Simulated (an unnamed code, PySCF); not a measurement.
System: C₄H₁₀O, charge 0, multiplicity 1. 
Structure (B3LYP-D3(BJ)/def2-TZVP (unnamed code) minimum search):
SMILES: OCC(C)C
```xyz
15

C     -1.6569    -0.7964    -0.3856
C     -0.5228     0.0477     0.1947
C     -0.4662     1.4303    -0.4530
C      0.8014    -0.6876     0.0491
O      1.8200     0.0545     0.7163
H     -2.6169    -0.2924    -0.2622
H     -1.7250    -1.7709     0.1027
H     -1.5095    -0.9663    -1.4559
H     -0.6973     0.1753     1.2686
H     -0.3111     1.3425    -1.5325
H      0.3503     2.0219    -0.0410
H     -1.4004     1.9726    -0.2940
H      0.7135    -1.6921     0.4817
H      1.0401    -0.8001    -1.0178
H      2.6631    -0.3907     0.5888
```
Charge 0, spin multiplicity 1.

PBE beside other levels, property by property. Cores are frozen in the correlated levels unless marked. UHF or UKS for open shells. Spin-orbit coupling is left out. No relativistic terms. CBS marks a two-point X^-3 extrapolation of the correlation energy; Hartree-Fock from the larger set. [CCSD(T)-MP2]/basis is that difference in the basis named. Rows marked 298 K are enthalpies with B3LYP-D3(BJ) harmonic zero-point and thermal terms. Enthalpies of formation rest on the atoms' values in the G2/97 table (older ones for B and Si), with no core term in the frozen-core levels. Vertical energies are electronic, to the SCF solution reached for that spin. Frequencies are from the unnamed code or PySCF. The coupled-cluster column (unnamed code) is a level with limits of its own: (a) RI-MP2/CBS(aug-cc-pVTZ,aug-cc-pVQZ)+[CCSD(T)-MP2]/aug-cc-pVTZ; (b) RI-MP2/CBS(cc-pVTZ,cc-pVQZ)+[CCSD(T)-MP2]/cc-pVTZ; (c) CCSD(T)/CBS(cc-pVTZ,cc-pVQZ).

| property | PBE/def2-TZVPD (unnamed code) | r2SCAN-D4/def2-TZVPD (unnamed code + dftd4) | CAM-B3LYP/def2-TZVPD (unnamed code) | wB97M-V/def2-TZVPD (unnamed code) | coupled cluster | measured |
|---|---|---|---|---|---|---|
| proton affinity at O, enthalpy at 298 K, to CC(C)C[OH2+] (kcal/mol) | 187.3 | 188.7 | 186.5 | 185.9 | 188.2 (c) | - |
| vertical ionisation energy to the doublet (eV) | 9.80 | 9.98 | 10.47 | 10.45 | 10.76 (a) | - |
| enthalpy of formation at 298 K by atomisation (kcal/mol) | -83.1 | -65.6 | -66.0 | -67.0 | -65.7 (c) | -67.8 |
| vertical triplet-singlet gap (eV) | 6.18 | 6.30 | 6.60 | 6.71 | 6.77 (a) | - |
| C-C bond dissociation enthalpy, 298 K, to C[CH]C + [CH2]O (kcal/mol) | 76.7 | 74.6 | 76.8 | 83.8 | 86.2 (b) | - |
| H-O bond dissociation enthalpy, 298 K, to CC(C)C[O] + H atom (kcal/mol) | 97.1 | 96.6 | 99.9 | 101.5 | 105.0 (c) | - |
| C-H bond dissociation enthalpy, 298 K, to [CH2]C(C)CO + H atom (kcal/mol) | 97.4 | 96.0 | 99.6 | 101.3 | 101.9 (c) | - |
| C-H bond dissociation enthalpy, 298 K, to C[C](C)CO + H atom (kcal/mol) | 90.4 | 90.4 | 94.2 | 96.7 | 98.2 (c) | - |

Measured values: CRC Handbook, as tabulated in the package chemicals; they hold spin-orbit effects, and any other conformers, which all levels lack, and core correlation, which the frozen-core levels lack. This is an older compilation, not checked against later work.

As the rows show:
- proton affinity at O, enthalpy at 298 K, to CC(C)C[OH2+]: PBE lies 0.9 kcal/mol below coupled cluster.
- vertical ionisation energy to the doublet: PBE lies 0.96 eV below coupled cluster.
- enthalpy of formation at 298 K by atomisation: PBE lies 15.3 kcal/mol below the measured value.
- vertical triplet-singlet gap: PBE lies 0.59 eV below coupled cluster.
- C-C bond dissociation enthalpy, 298 K, to C[CH]C + [CH2]O: PBE lies 9.5 kcal/mol below coupled cluster.
- H-O bond dissociation enthalpy, 298 K, to CC(C)C[O] + H atom: PBE lies 7.9 kcal/mol below coupled cluster.
- C-H bond dissociation enthalpy, 298 K, to [CH2]C(C)CO + H atom: PBE lies 4.5 kcal/mol below coupled cluster.
- C-H bond dissociation enthalpy, 298 K, to C[C](C)CO + H atom: PBE lies 7.8 kcal/mol below coupled cluster.
